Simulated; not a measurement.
# Cost against result

Saddle point of C₂H₅F₂, doublet (CH₂F ([CH2][F]) + CH₃F ([CH3][F]) → CH₂F ([CH2][F]) + CH₃F ([CH3][F]); bonds formed: H1–C4; bonds broken: H1–C2), PBE0-D4/def2-TZVP structure:

| atom | x (Å) | y (Å) | z (Å) |
| --- | --- | --- | --- |
| H1 | 0.0236 | 0.0070 | 0.0463 |
| C2 | -0.0304 | -1.3280 | 0.2373 |
| F3 | 0.9557 | -1.8580 | -0.5321 |
| C4 | 0.0462 | 1.3324 | -0.2076 |
| F5 | -1.2015 | 1.7903 | 0.0730 |
| H6 | 0.1610 | -1.5018 | 1.2967 |
| H7 | -1.0145 | -1.6445 | -0.1096 |
| H8 | 0.7856 | 1.7689 | 0.4648 |
| H9 | 0.2742 | 1.4337 | -1.2689 |

Barriers are electronic and count from the start structure reached by relaxing down the imaginary mode. Spin–orbit coupling is left out.

Basis: as named in each row; cores frozen in the correlated methods; orbitals are unrestricted. B3LYP uses VWN-RPA correlation. Extrapolation: Hartree–Fock as exp(−7.88 √X), correlation as X^−2.97.

Times are rough, for one single point on 4 threads of a shared host (Oxide Virtual Turin-like).

The estimate by CCSD(T) at an estimated basis limit (MP2 extrapolated from triple and quadruple zeta, plus CCSD(T) − MP2 in triple zeta) is 20.32 kcal/mol.

```tsv
method	basis	time (s)	barrier (kcal/mol)	method less estimate
HF	STO-3G	under 1	26.92	6.60
SPW92	def2-SVP	under 1	5.90	-14.42
PBE-D4	STO-3G	under 1	-1.70	-22.02
B3LYP-D4	6-31G	1	17.68	-2.64
PBE-D4	def2-SVP	1	11.71	-8.62
PBE0-D4	def2-SVP	1	16.09	-4.23
SPW92	def2-TZVPP	2	5.49	-14.83
BLYP-D4	def2-TZVPP	2	13.26	-7.06
PBE-D4	def2-TZVPP	3	11.36	-8.96
B3LYP-D4	def2-TZVPP	3	16.36	-3.96
PBE0-D4	def2-TZVPP	3	15.56	-4.76
BHLYP-D4	def2-TZVPP	3	21.14	0.82
r2SCAN-D4	def2-TZVPP	4	14.76	-5.56
CAM-B3LYP-D4	def2-TZVPP	4	18.31	-2.01
wB97M-V	def2-SVP	4	19.57	-0.75
B2PLYP	def2-TZVPP	4	19.06	-1.26
r2SCAN0-D4	def2-TZVPP	4	17.83	-2.49
PBE-QIDH	def2-TZVPP	4	19.55	-0.77
RPA on PBE	def2-TZVPP	5	20.60	0.28
B97M-V	def2-TZVPP	7	16.29	-4.03
wB97X-V	def2-TZVPP	7	18.30	-2.02
wB97M-V	def2-TZVPP	7	19.31	-1.01
CCSD(T)	def2-SVP	10	22.72	2.40
MP2	def2-QZVPP	16	21.92	1.60
CCSD(T)	def2-TZVPP	160	20.60	0.28
```

All methods are single points on the PBE0-D4 structures; a negative value means that the method puts the saddle structure below the start.

No T1 diagnostic of these runs exceeds 0.015. ⟨S²⟩ of the unrestricted Hartree–Fock references: 0.76 to 0.79 (a pure state has 0.75).

Labels in which every atom is bracketed show which atoms are joined, not bond orders.
